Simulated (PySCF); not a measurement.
Molecule: SMILES C#C/C=C\SC, C5H6S.

Mapped SMILES: `[CH:1]#[C:2]/[CH:3]=[CH:4]\[S:5][CH3:6]` (H(Xn): hydrogen on atom n).

Spin–spin couplings on one PBE0-D3(BJ)/def2-SVP geometry, PySCF 2.14, gas phase, non-relativistic, equivalent pairs averaged (without the spin–dipole term); isotopes $^{13}$C, $^{1}$H; basis pcJ-1.

Task: How do the couplings (Hz) change with the functional? Times are CPU seconds on shared hosts with different chips, so compare them loosely.

Result: 
```tsv
functional	functions	$^{1}J$(C1,H(C1))	$^{1}J$(C1,C2)	$^{1}J$(C4,H(C4))	$^{1}J$(C3,H(C3))	$^{1}J$(C6,H(C6))	$^{1}J$(C2,C3)	$^{1}J$(C3,C4)	core-s
LDA	226	217.4	175.1	137.1	134.4	114.7	78.3	63.8	14
PBE	226	252.3	187.7	160.8	159.3	136.8	91.6	76.9	20
KT2	226	278.6	172.3	173.7	172.8	145.5	79.9	65.1	20
PBE0	226	260.0	195.9	167.3	166.4	141.3	100.4	83.9	22
B97-2	226	249.6	195.7	159.7	158.0	134.9	98.9	82.1	22
BHandHLYP	226	294.1	221.7	191.3	191.4	160.7	121.5	102.9	28
CAM-B3LYP	226	270.1	200.9	173.5	172.6	146.9	102.5	85.1	36
``` Left out for a near triplet instability: HF/pcJ-1.
